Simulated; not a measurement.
Reactions of C$_{4}$H$_{8}$O (`CCC1CO1`).

Program: an electronic-structure code. Geometries: PBE0-D4/def2-TZVP. ΔE: electronic, gas phase. CCSD(T)/CBS is the MP2 limit (def2-TZVPP, def2-QZVPP) plus CCSD(T) − MP2 in def2-TZVPP, frozen cores. This one scheme is used for every species, atoms too. For atomizations the MP2-based limit and the directly extrapolated one differ by several kJ/mol either way, and by 10 to 25 for some Ge, Se and Sn compounds, so smaller differences from it don't rank the levels. Functionals use def2-TZVPP. B3LYP here is the variant with VWN-RPA as its local correlation; programs differ in this. No spin–orbit coupling; open shells (•) take unrestricted orbitals. Spin–orbit coupling would lower the free atoms: a little for C, O. One conformer a species, not always the lowest.

```tsv
reaction	ωB97X-V (kJ/mol)	B3LYP-D4 (kJ/mol)	CCSD(T)/CBS(def2) (kJ/mol)
`CCC1CO1` → 4 C• + 8 H• + O•	5219	5203	5202
`CCC1CO1` → `CC1(C)CO1`	-20	-19	-20
`CCC1CO1` → `OCC1CC1`	-13	-12	-16
`CCC1CO1` → `CC1CO1` + `[CH2]` (triplet)	445	426	435
`CCC1CO1` → `C=COCC`	-15	-37	-26
`CCC1CO1` → `CCC(C)=O`	-116	-130	-121
`CCC1CO1` → `CCCC=O`	-85	-99	-91
`CCC1CO1` + `N=C(F)F` → `CN=C(F)F` + `CC1CO1`	24	21	27
`CCC1CO1` → `C[C@@H]1O[C@H]1C`	-20	-21	-20
`CCC1CO1` → `CC1COC1`	0	3	2
```

Largest T1 diagnostic: 0.013, for `N=C(F)F`.

Wall-clock times of runs on species here (3 to 13 atoms): PBE0-D4/def2-TZVPP single point (12 runs), 0.5 to 4.4 s each; CCSD(T)/def2-TZVPP single point (12 runs), 1 s to 3.4 min each. They ran on 2 to 4 threads of various AMD EPYC, Arm Neoverse and Intel Xeon processors (where recorded). Some hosts were shared, and the program was a development build.
